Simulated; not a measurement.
The input, for the program:

```yaml
crystal:
  periodic: [false, false, false]
  atoms:
    - {symbol: Si, position_ang: [0.000000, 0.000000, 2.785667]}
    - {symbol: Al, position_ang: [0.000000, 0.000000, -0.335477]}
    - {symbol: H, position_ang: [0.000000, 0.000000, -2.450190]}
basis:
  gaussian: {orbitals: 6-31G}
magnetization: {spin_polarized: true, initial_magnetization: 0}
hamiltonian: {xc: {name: PBE0}}
correlation: {method: ccsd_t, electrons: outside_noble_gas}
accuracy: high
```

```sh
$ dft run in.yaml --threads 1 --pin off --events-out ev --progress --plain --max-ram 2393MiB
```

The program prints:

```
564 factors; integrals over basis functions are off by at most 3.0e-9 eV
mean field evaluation 1: about -14477.0073 eV, gradient 5.8e0 eV
mean field evaluation 2: about -14477.0169 eV, gradient 5.7e0 eV
mean field evaluation 4: about -14477.2812 eV, gradient 3.6e0 eV
mean field evaluation 8: about -14477.4925 eV, gradient 8.6e-2 eV
mean field evaluation 16: about -14477.4926 eV, gradient 5.7e-6 eV
mean field evaluation 32: about -14478.1970 eV, gradient 3.2e-1 eV
mean field evaluation 64: about -14477.4926 eV, gradient 2.0e-8 eV
mean field evaluation 96: about -14477.4926 eV, gradient 2.0e-6 eV
mean field evaluation 128: about -14478.1291 eV, gradient 7.8e-1 eV
mean field evaluation 160: about -14475.0617 eV, gradient 8.3e0 eV
mean field -14478.20544188 eV, -532.0642363088 hartree, gradient 2.0e-8 eV, S^2 1.000000; 16 other end points of the search recorded, 0 dependent functions left out
10 core orbitals not correlated: weight in the atoms' cores, before any rotation towards them, 1.000 or more for the frozen orbitals, at most 0.000 for the correlated occupied ones
reference -14455.04860509 eV, -531.2132382530 hartree; 4, 4 occupied and 14, 14 virtual orbitals, 564 factors
second order -1.89164136 eV of doubles, -0.19307599 eV of singles
...
cycle  27  -2.93881565 eV  change   -3.7e-7 eV  update   1.6e-7
cycle  28  -2.93881584 eV  change   -1.9e-7 eV  update   9.5e-8
cycle  29  -2.93881593 eV  change   -8.4e-8 eV  update   4.9e-8
cycle  30  -2.93881593 eV  change  -9.4e-10 eV  update   2.6e-8
cycle  31  -2.93881590 eV  change    2.5e-8 eV  update   1.7e-8
cycle  32  -2.93881593 eV  change   -3.2e-8 eV  update   1.3e-8
cycle  33  -2.93881594 eV  change   -7.4e-9 eV  update   6.9e-9
cycle  34  -2.93881594 eV  change   -2.3e-9 eV  update   2.6e-9
cycle  35  -2.93881594 eV  change  -5.4e-10 eV  update   1.2e-9
cycle  36  -2.93881594 eV  change   4.5e-10 eV  update  6.2e-10
perturbative correction -0.19003675 eV, -0.0069837216 hartree
WARN: the results are in doubt because among natural orbitals full CI differs from the method by +0.845 eV
Total energy: -14458.17745778 eV, -531.3282214686 hartree
In doubt: among natural orbitals full CI differs from the method by +0.845 eV
```

Ran on 1 thread of Arm Neoverse V2, shared host: 17 s wall, 0.19 GiB peak host memory.
